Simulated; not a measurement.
How the elastic constant C66 of 2H MoSe₂ moves with the method

No measured value is used here.

```csv
level (code),value (GPa),cell (Å³/atom)
LDA,75.4,19.40
PBE,55.6,24.09
PBEsol,70.8,20.25
PBE-D3(BJ),72.2,19.73
PBE-D4,71.2,19.89
```

The crystal itself was run without spin with LDA, PBE, PBEsol, PBE-D3(BJ), PBE-D4; a magnetic state was not tried in these runs. LDA: LDA has no dispersion term either, though it tends to give short spacings of layers, chains or molecules. PBE, PBEsol: the cell comes from a level without a dispersion term, which matters for the spacing of layers, chains or molecules. PBE-D3(BJ), PBE-D4: the dispersion coefficients are held fixed in the derivatives. Each level is taken at its own relaxed cell. The program's density-functional and Hartree–Fock values are scalar-relativistic unless marked +SOC, with PAW data made under PBE.

The program is an electronic-structure code.
